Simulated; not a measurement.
Input file:

```yaml
crystal:
  periodic: [false, false, false]
  atoms:
    - {symbol: Si, position_ang: [0.002261, -0.002265, -0.002247]}
    - {symbol: H, position_ang: [0.858111, 0.856479, 0.854585]}
    - {symbol: H, position_ang: [-0.857288, -0.856692, 0.855197]}
    - {symbol: H, position_ang: [-0.852470, 0.853270, -0.863394]}
    - {symbol: H, position_ang: [0.788638, -0.789944, -0.783767]}
basis:
  gaussian: {orbitals: cc-pVTZ}
magnetization: {spin_polarized: false}
correlation: {method: ccsd, electrons: valence}
accuracy: high
output: {forces: true}
```

```sh
$ dft run in.yaml --threads 1 --pin off --events-out ev --progress --plain --max-ram 2393MiB
```

Question: Roughly how long does this take on 1 thread of Intel Xeon 6975P-C, shared host, and how much host memory?

Answer: 11 s wall and 0.62 GiB.

```
1521 factors; integrals over basis functions are off by at most 3.3e-9 eV
mean field evaluation 1: about -7924.7740 eV, gradient 1.0e1 eV
mean field evaluation 2: about -7924.7798 eV, gradient 1.0e1 eV
mean field evaluation 4: about -7925.4421 eV, gradient 3.5e-1 eV
mean field evaluation 8: about -7925.4429 eV, gradient 8.5e-5 eV
mean field evaluation 16: about -7925.4418 eV, gradient 4.1e-1 eV
mean field -7925.44294848 eV, -291.2546562984 hartree, gradient 5.2e-9 eV, S^2 0.000000; 0 other end points of the search recorded, 0 dependent functions left out
5 core orbitals not correlated: weight in the atoms' cores, before any rotation towards them, 1.000 or more for the frozen orbitals, at most 0.000 for the correlated occupied ones
reference -7925.44294848 eV, -291.2546562984 hartree; 4, 4 occupied and 81, 81 virtual orbitals, 1521 factors
second order -3.90078393 eV of doubles, -0.00000000 eV of singles
cycle   1  -4.48863097 eV  change   -5.9e-1 eV  update   5.4e-2
cycle   2  -4.70008710 eV  change   -2.1e-1 eV  update   1.8e-2
cycle   3  -4.70596290 eV  change   -5.9e-3 eV  update   4.2e-3
cycle   4  -4.70426739 eV  change    1.7e-3 eV  update   1.3e-3
cycle   5  -4.70391726 eV  change    3.5e-4 eV  update   3.7e-4
cycle   6  -4.70394021 eV  change   -2.3e-5 eV  update   6.4e-5
cycle   7  -4.70395425 eV  change   -1.4e-5 eV  update   1.5e-5
cycle   8  -4.70395442 eV  change   -1.7e-7 eV  update   3.5e-6
cycle   9  -4.70395319 eV  change    1.2e-6 eV  update   6.3e-7
cycle  10  -4.70395340 eV  change   -2.0e-7 eV  update   1.9e-7
cycle  11  -4.70395343 eV  change   -3.0e-8 eV  update   6.0e-8
cycle  12  -4.70395342 eV  change    7.6e-9 eV  update   2.4e-8
cycle  13  -4.70395343 eV  change   -6.3e-9 eV  update   1.5e-8
cycle  14  -4.70395345 eV  change   -2.8e-8 eV  update   1.1e-7
cycle  15  -4.70395348 eV  change   -2.5e-8 eV  update   2.9e-8
cycle  16  -4.70395348 eV  change    1.5e-9 eV  update   6.0e-9
cycle  17  -4.70395348 eV  change   8.8e-10 eV  update   1.4e-9
cycle  18  -4.70395348 eV  change   3.1e-10 eV  update  4.5e-10
the calculation of the forces begins
Total energy: -7930.14690195 eV, -291.4275234002 hartree
Atom 0 at     0.002261    -0.002265    -0.002247 Å, force    -1.663299     1.666054     1.653025 eV/Å
Atom 1 at     0.858111     0.856479     0.854585 Å, force    -0.047776    -0.005566    -0.005673 eV/Å
Atom 2 at    -0.857288    -0.856692     0.855197 Å, force     0.005626     0.047766    -0.005691 eV/Å
Atom 3 at    -0.852470     0.853270    -0.863394 Å, force     0.005477    -0.005466     0.047811 eV/Å
Atom 4 at     0.788638    -0.789944    -0.783767 Å, force     1.699973    -1.702787    -1.689472 eV/Å
Dipole moment:     0.019418    -0.019450    -0.019298 e Å
```

Forces (eV/Å):
```
Si  -1.663  1.666  1.653
H   -0.048 -0.006 -0.006
H    0.006  0.048 -0.006
H    0.005 -0.005  0.048
H    1.700 -1.703 -1.689
```
